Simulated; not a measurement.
Born–Oppenheimer molecular dynamics of H₇NSi (9 atoms, charge 0, multiplicity 1). It starts at the highest image of a converged band. Of that band: Beside the main top the profile has a ripple of under 15 meV (maxima at images 4, 7), which may be a very shallow well or noise. A structure lower than the last end lies on the path between it and the top, so the climb from that side starts below the end, which may itself be a saddle point or a shallow side well. Neighbouring images differ by up to 1.7 eV, so the band resolves the path poorly. A vibrational analysis at the climbing image gives one clearly imaginary mode, 1341i cm⁻¹: a first-order saddle point.

These are results of RKS PBE-D4/6-31G*, not measurements.

```json
{
 "ensemble": "NVE (velocity Verlet)",
 "time step": "0.5 fs",
 "steps asked": "200",
 "starting velocities drawn for": "100 K",
 "seed": "8745"
}
```

First frame:

```xyz
9
Properties=species:S:1:pos:R:3
Si -0.287 0.025 -0.095
H -0.003 -0.924 1.542
H 0.915 0.830 0.293
H -0.876 0.865 -1.229
H -0.076 -1.299 -0.757
N -1.850 0.163 1.012
H -2.723 -0.224 0.626
H -2.037 1.103 1.388
H -1.096 -0.539 1.675
```

Question: What does the run give?

Answer: The run went to its last step.

| Quantity | Value |
| --- | --- |
| steps done | 200 |
| time covered | 100 fs |
| mean temperature over the second half | 1637 K |
| spread of the potential energy over the second half | 4.7 meV per atom |
| mean potential energy of the second half above the start | -154.5 meV per atom |

The conserved energy stayed within 0.15 meV per atom of its start (net change -0.081 meV per atom), so the integration is sound. The kinetic energy rose, since the run started high on the potential surface and went downhill. It ends in pieces (H2 + H5NSi), so much of that is their flight and rotation, not heat. A run of 0.1 ps of so small a system gives no equilibrium averages. The orbitals stay closed-shell, which can raise the energy where a bond breaks towards radicals; this wasn't checked here.

Question: What happens to the structure?

Answer: Between its relaxed ends the band would form Si1–N6, H2–H9 and break Si1–H2, N6–H9. These pairs go: Si1–N6 1.92 → 1.83 Å, H2–H9 1.17 → 0.77 Å, Si1–H2 1.91 → 10.34 Å, N6–H9 1.22 → 10.79 Å. In the last frame they stand as after the step (other bonds may differ from the relaxed reactants and products). It ends as H2 + H5NSi. Pairs count as bonded within 1.25 times the sum of covalent radii (0.12 Å more for H–H). The details hang on the random start.

Question: How do temperature and energy run in time?

Answer: 
```
time (fs)  T (K)  potential energy less start (eV)  conserved less start (meV/atom)
      0.0    100                             0.000                             0.00
      3.0     59                             0.037                             0.04
      6.0     48                             0.047                             0.03
      9.0     71                             0.026                             0.03
     12.0    133                            -0.029                             0.06
     15.0    315                            -0.194                             0.01
     18.0    696                            -0.539                             0.01
     21.0   1199                            -0.994                             0.04
     24.0   1646                            -1.400                            -0.15
     27.0   1814                            -1.552                            -0.12
     30.0   1790                            -1.529                             0.02
     33.0   1677                            -1.427                             0.08
     36.0   1557                            -1.318                             0.04
     39.0   1601                            -1.359                            -0.09
     42.0   1703                            -1.451                            -0.07
     45.0   1780                            -1.520                             0.06
     48.0   1799                            -1.537                             0.02
     51.0   1711                            -1.458                            -0.03
     54.0   1624                            -1.379                            -0.04
     57.0   1573                            -1.333                             0.01
     60.0   1586                            -1.344                             0.09
     63.0   1684                            -1.433                            -0.02
     66.0   1731                            -1.477                            -0.10
     69.0   1682                            -1.432                            -0.02
     72.0   1603                            -1.360                             0.07
     75.0   1547                            -1.309                             0.07
     78.0   1582                            -1.341                            -0.06
     81.0   1634                            -1.389                            -0.11
     84.0   1642                            -1.395                             0.01
     87.0   1640                            -1.393                             0.11
     90.0   1653                            -1.405                             0.03
     93.0   1665                            -1.417                            -0.10
     96.0   1643                            -1.397                            -0.08
     99.0   1649                            -1.401                             0.04
```

Time of the run: 4.1 min on 1 thread of Arm Neoverse V1, with other jobs on the host, peak memory 0.09 GiB.
